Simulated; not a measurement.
A nudged elastic band was laid between two geometries of H3MgOS (6 atoms, charge 1, multiplicity 1).

Level of theory: RKS PBE-D4/def2-TZVP.

- movable images: 9
- climbing image: yes
- spring: 5.0 eV/Å²
- optimiser: quadratic models (default)
- start path: through a guess of the saddle point
- force threshold: 0.05 eV/Å
- iteration limit: 60
- end points: relaxed

Image 0:

```xyz
6
Properties=species:S:1:pos:R:3
Mg -1.755 -0.236 -0.767
O 0.002 -0.064 -0.028
S 1.452 -0.305 0.427
H -3.294 -0.366 -1.405
H 2.122 0.837 0.038
H 1.472 0.134 1.736
```

Image 10:

```xyz
6
Properties=species:S:1:pos:R:3
Mg -1.755 -0.233 -0.766
O -0.034 0.065 0.014
S 1.193 0.660 0.728
H -3.253 -0.516 -1.453
H 2.249 0.363 -0.111
H 1.600 -0.339 1.589
```

Q: Which bonds break or form, and what moves?

A: No bond is made or broken. The height of S3 over the plane of its neighbours goes from 0.68 to -0.68 Å. The two ends are copies of one structure, up to a mirror image or an exchange of like atoms. The height can change sign by an inversion or by a turn that exchanges like atoms.

Q: What energy profile does the band end with?

A: It converged. The highest image is number 5 of 0 to 10, 39.2 kcal/mol above the ends, which have the same energy within 2 meV. A vibrational analysis at the climbing image gives one clearly imaginary mode, 1194i cm⁻¹: a first-order saddle point.

```csv
image,path coordinate (Å),energy (kcal/mol),height of S3 over the plane of its neighbours (Å)
0,0.00,0.0,0.68
1,0.19,0.1,0.67
2,0.38,2.1,0.60
3,0.57,12.4,0.43
4,0.76,29.9,0.22
5,0.95,39.2,0.00
6,1.12,31.1,-0.20
7,1.30,14.9,-0.40
8,1.47,3.5,-0.56
9,1.65,0.1,-0.67
10,1.82,0.0,-0.68
```

Q: What is the geometry of the highest image?

A: 
```xyz
6
Properties=species:S:1:pos:R:3
Mg -1.814 -0.234 -0.787
O -0.091 0.036 -0.015
S 1.322 0.175 0.577
H -3.329 -0.453 -1.461
H 2.338 0.656 -0.168
H 1.573 -0.181 1.853
```

Q: What are the harmonic wavenumbers there?

A: 1194i, 26, 78, 220, 227, 392, 743, 1055, 1153, 1686, 2596, 2671 cm⁻¹.

The band took 8 iterations and of the order of 70 core-seconds.

The run took 35 s on 2 threads of AMD EPYC 9R45 96-Core Processor (Zen 5), on a shared host, peak memory 0.21 GiB.
